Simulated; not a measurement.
## GeH2, singlet along the distance Ge1-H3

Starting geometry (PBE0/def2-TZVP stationary point for this spin, not checked as a minimum):

```yaml
atoms:
  - { symbol: Ge, position_ang: [0.0000, -0.0303, 0.0000] }
  - { symbol: H, position_ang: [0.0000, 1.0906, -1.1335] }
  - { symbol: H, position_ang: [0.0000, 1.0906, 1.1335] }
```

From there H3 moves along the line of the two atoms named below, all else staying in place; atoms are numbered as listed. Energies are in kcal/mol, counted from the starting geometry at the same level. Kohn–Sham curves are unrestricted where that lies lower.

Basis cc-pVDZ. Only valence electrons are correlated (noble-gas cores and the filled d shells of p-block atoms frozen). No spin–orbit coupling is included, and no scalar relativity.

Unrestricted Kohn–Sham rows aren't spin-pure: their determinants' ⟨S²⟩ exceeds S(S+1) by up to 1.00, so they mix in states of higher spin.

Full CI is exact within this basis and frozen core; it isn't the basis-set limit.

| distance Ge1-H3 (Å) | RPA-PBE |
| --- | --- |
| 1.276 | 28.3 |
| 1.421 | 7.1 |
| 1.594 | 0.0 |
| 1.750 | 2.5 |
| 1.977 | 12.7 |
| 2.214 | 25.8 |
| 2.572 | 44.0 |
| 2.917 | 58.8 |
| 3.443 | 67.3 |
| 4.410 | 67.8 |
| 5.391 | 67.8 |

Question: Estimate the full CI curve in cc-pVDZ from this one, knowing how RPA-PBE differs from it in such a basis.

Answer: The computed full CI values, in kcal/mol from the starting point, and the difference of RPA-PBE against them:
```csv
distance Ge1-H3 (Å),full CI,RPA-PBE less full CI
1.276,27.6,0.7
1.421,6.7,0.4
1.594,0.0,0.0
1.750,2.8,-0.3
1.977,13.3,-0.6
2.214,26.4,-0.6
2.572,43.9,0.1
2.917,55.7,3.1
3.443,64.9,2.4
4.410,68.8,-1.0
5.391,69.1,-1.3
```

The difference spans 4.4 kcal/mol and is largest, 3.1 kcal/mol, at 2.917 Å.

In so small a basis both RPA and the reference are far from their limits and near them at different rates, so the difference would change in a larger set.

Run times: 264 timed runs behind this (inputs of 3 atoms) needed 0.45 to 28 s of wall time each (median 1.6 s), on one thread of Intel Xeon Platinum 8488C. Among them: PBE0/cc-pVDZ (22 runs), 0.54 to 4.7 s each; PBE/cc-pVDZ (11 runs), 0.72 to 7 s each. Launch command: `dft run in.yaml --threads 1 --pin off --events-out ev --progress --plain --max-ram 2393MiB`. The times give a sense of scale, and aren't a controlled comparison. The hosts were shared, and the program was a development build.
